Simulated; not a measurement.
Input:

Input:
```yaml
crystal:
  periodic: [false, false, false]
  atoms:
    - {symbol: C, position_ang: [-0.01841796, -0.01463781, -0.58537806]}
    - {symbol: O, position_ang: [0.13896265, 0.04111335, 0.57449014]}
    - {symbol: H, position_ang: [-1.00119339, -0.24107996, -1.08365280]}
basis:
  gaussian:
    orbitals: 6-31G*
hamiltonian:
  xc: {name: PBE0}
magnetization: {spin_polarized: true, initial_magnetization: 1}
```

Task: Predict the final energy.

Result: -113.72060 Eh (PBE0/6-31G*).

It need not be the lowest isomer of its formula.
